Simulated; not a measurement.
Input file for the program: R-PBE0/def2-TZVPPD on SO2 (SMILES O=S=O) with ghost functions. Files ending in .json are basis or fitting sets from the Basis Set Exchange.

Input:
```yaml
crystal:
  periodic: [false, false, false]
  atoms:
    - {symbol: O, position_ang: [-0.33595288, 0.66260681, 2.00924566]}
    - {symbol: S, position_ang: [-0.19430013, -0.57048940, 2.75158564]}
    - {symbol: O, position_ang: [-0.53505073, -0.55502942, 4.14432633]}
basis:
  gaussian:
    orbitals: def2-TZVPPD.json
    ghost_atoms:
      - {symbol: F, position_ang: [0.35084368, 0.50696988, -0.65679428]}
      - {symbol: H, position_ang: [0.08404084, 0.72411377, 0.21057448]}
hamiltonian:
  xc: {name: PBE0}
scf: {lower_state_search: off}
```

Output:

```
WARN dft: RAYON_NUM_THREADS=1 ignored (pool sized by the plan → 1); use --threads N
Functional definition: PBE0
these checks for a lower state are left out or cut short: stability, starts, cluster_reference, orbital_swaps, neighbouring_geometries, increment
integrals: 0.09 GiB planned
968 factors; their error is unknown
mean field: 0.79 GiB planned
mean field evaluation 1: about -14915.7807 eV, gradient 6.7e1 eV
mean field evaluation 2: about -14892.9371 eV, gradient 1.3e2 eV
mean field evaluation 4: about -14922.9952 eV, gradient 6.2e0 eV
mean field evaluation 8: about -14923.0639 eV, gradient 2.2e-1 eV
mean field evaluation 16: about -14923.1077 eV, gradient 2.1e-5 eV
mean field -14923.10766795 eV, -548.4140915515 hartree, gradient 7.1e-6 eV, S^2 0.000000; 0 other end points of the search recorded, 0 dependent functions left out
reference -14923.10770294 eV, -548.4140928373 hartree; 16, 16 occupied and 172, 172 virtual orbitals, 968 factors
Total energy: -14923.10770294 eV, -548.4140928373 hartree
Checks for a lower state left out: stability, starts, cluster_reference, orbital_swaps, neighbouring_geometries, increment
```

The calculation finished and met its thresholds.

Cost: roughly 2.5 core-seconds.
